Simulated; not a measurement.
# SiPN (singlet): wave-function methods side by side at a displaced geometry (v2), cc-pVDZ

An exercise on one series of results from a longer session: the logs are not shown, and one member is left open.

Method: cc-pVDZ, core rule «outside noble gas», up to 11 orbitals frozen; program: unnamed code, Gaussian basis.

The runs, in order: UHF; CCSD(T) on RHF; CCSD(T) on UHF; BCCD(T) on RHF; CISD; CCSDT(Q) on RHF; CCSDT(Q) on UHF; CASSCF and MRCISD+Q, 10 electrons in 10 orbitals; CASSCF and NEVPT2, 10 electrons in 10 orbitals.

16 further runs of the same task are left out: 10 that didn't finish, 6 set aside as unsound or not needed.

**The geometry**

The geometry is a PBE0/def2-TZVP stationary point (not a proven minimum) with its atoms shifted at random (size 0.100 Å).

3 atoms, charge 0, spin multiplicity 1.

Atoms are counted from 1 here; the program's logs count them from 0.

Bond lengths: N1–Si2 1.605 Å, Si2–P3 2.072 Å. Angles: N1–Si2–P3 171.9°.

Set-up of the first run:

Input file in.yaml:

```yaml
crystal:
  periodic: [false, false, false]
  atoms:
    - {symbol: N, position_ang: [0.084376, 0.005225, 1.754598]}
    - {symbol: Si, position_ang: [-0.080498, 0.013599, 0.157891]}
    - {symbol: P, position_ang: [-0.003878, -0.018825, -1.912489]}
basis:
  gaussian: {orbitals: cc-pVDZ}
magnetization: {spin_polarized: true, initial_magnetization: 0}
hamiltonian: {xc: hf}
output: {orbitals: {seedname: orbitals}}
```

Run with:

```console
dft run in.yaml --threads 1 --pin off --events-out ev --progress --plain --max-ram 2393MiB
```

Among the steps run: UHF; CCSD(T) on RHF; CCSD(T) on UHF; BCCD(T) on RHF; CISD; CCSDT(Q) on RHF; CCSDT(Q) on UHF; CASSCF and MRCISD+Q, 10 electrons in 10 orbitals; CASSCF and NEVPT2, 10 electrons in 10 orbitals.

One table of the session follows, with a row left open; its other results are not shown here.

```
          method  from RCCSDT(Q) (meV)
             RHF              +11859.3
             UHF               +9980.8
            RMP2               +2027.2
            UMP2               +1925.0
            CISD               +2792.6
           RCCSD               +1177.8
           UCCSD                +520.9
        RCCSD(T)                +320.7
        UCCSD(T)                 -99.0
         BCCD(T)                +336.2
          RCCSDT                +269.1
          UCCSDT                -464.3
       RCCSDT(Q)                     0
       UCCSDT(Q)                -832.4
  CASSCF valence                     ?
  NEVPT2 valence               +1340.5
  MRCISD valence                +775.6
MRCISD+Q valence                 +99.7
```

Q: Estimate the row for CASSCF valence from the others.

The run gave: from RCCSDT(Q) (meV): +7018.5. In the column «from RCCSDT(Q) (meV)» it lies between CISD (+2792.6) and UHF (+9980.8).

The program flags RCCSD(T), UCCSD(T), BCCD(T), RCCSDT(Q), UCCSDT(Q) as in doubt (see the logs), so the zero of the table is itself unsure.

To keep in mind: The determinant is far from a pure spin state, so its energy mixes those of several spin states (harmless only where they are near-degenerate, as at dissociation). The report flags that the cluster equations may have other roots. The program flags RCCSD(T), UCCSD(T), BCCD(T), RCCSDT(Q), UCCSDT(Q) as in doubt, so the zero of the table is itself unsure. Warnings: restricted reference is unstable; spin contamination; coupled cluster took another determinant than the lowest; large T1 diagnostic. Restricted and unrestricted rows rest on different reference determinants; where their highest levels disagree by more than a few hundredths of an eV, they describe different states and don't form one ladder. Warnings in the runs' records: large orbital response.

Timing: 9 timed runs behind this (inputs of 3 atoms) took 2.9 s to 2.2 min of wall time each (median 17 s), on one thread of Arm Neoverse V2. Of these: BCCD(T)/cc-pVDZ, 15 s; CCSD(T)/cc-pVDZ (2 runs), 17 to 46 s each; CCSDT(Q)/cc-pVDZ (2 runs), 36 s to 2.2 min each. The times give a sense of scale, and aren't a controlled comparison. The hosts were shared, and the program was a development build.
